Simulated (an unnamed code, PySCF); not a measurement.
Species: C5H4N (charge 0, doublet). SMILES: c1c[c]ccn1
Structure (B3LYP-D3(BJ)/def2-TZVP (unnamed code) minimum search):
```
C
N 1 1.3293
C 2 1.3293 1 118.29
H 1 1.0855 2 116.72 3 -180.00
H 3 1.0855 2 116.72 1 -180.00
C 3 1.4016 5 119.71 2 -180.00
C 6 1.3674 3 115.26 5 180.00
C 7 1.3674 6 124.05 3 0.00
H 8 1.0820 7 123.93 6 -180.00
H 6 1.0820 7 123.93 8 -180.00
```
Charge 0, spin multiplicity 2.

Wanted: enthalpy of formation at 298 K, in kcal/mol. Conventions: dispersion terms only where a functional's name holds one; open shells spin-unrestricted; non-relativistic; no spin-orbit coupling. First-principles rows: single points at B3LYP-D3(BJ) geometries (unnamed code), with unscaled harmonic terms from B3LYP/6-31G* at its own minima, enthalpies of formation by atomisation with measured atoms.

```tsv
species	coefficient	E at BP86/def2-SVP (PySCF), Eh	E at wB97M-V/def2-TZVPD (unnamed code), Eh	H(298 K) - E, kcal/mol
[c]1ccncc1	+1	-247.41565	-247.59138	50.78
C atom	-5	-37.80175	-37.84643	-
H atom	-4	-0.49913	-0.49411	-
N atom	-1	-54.52739	-54.59266	-
```

The atoms take no thermal term, since their enthalpies of formation at 0 K are used: the result is the sum of coefficient times E, plus the molecule's thermal term, plus number times (enthalpy of formation minus H(298) - H(0)) over the atoms. Measured values of the atoms (G2/97 table in ASE), kcal/mol:

| atom | number | enthalpy of formation of the gas at 0 K | H(298) - H(0) of the element's standard state |
|---|---|---|---|
| C | 5 | 169.98 | 0.25 |
| H | 4 | 51.63 | 1.01 |
| N | 1 | 112.53 | 1.04 |

 1 Eh = 627.5095 kcal/mol.

**Question.** Compute it at each level from the table.

**Answer.** 
- BP86/def2-SVP: the sum of coefficient times E is -1.88299 Eh, or -1181.59 kcal/mol; the thermal terms add 50.78; the atoms' measured terms add 1162.62. Result: 31.8 kcal/mol.
- wB97M-V/def2-TZVPD: the sum of coefficient times E is -1.79013 Eh, or -1123.32 kcal/mol; the thermal terms add 50.78; the atoms' measured terms add 1162.62. Result: 90.1 kcal/mol.
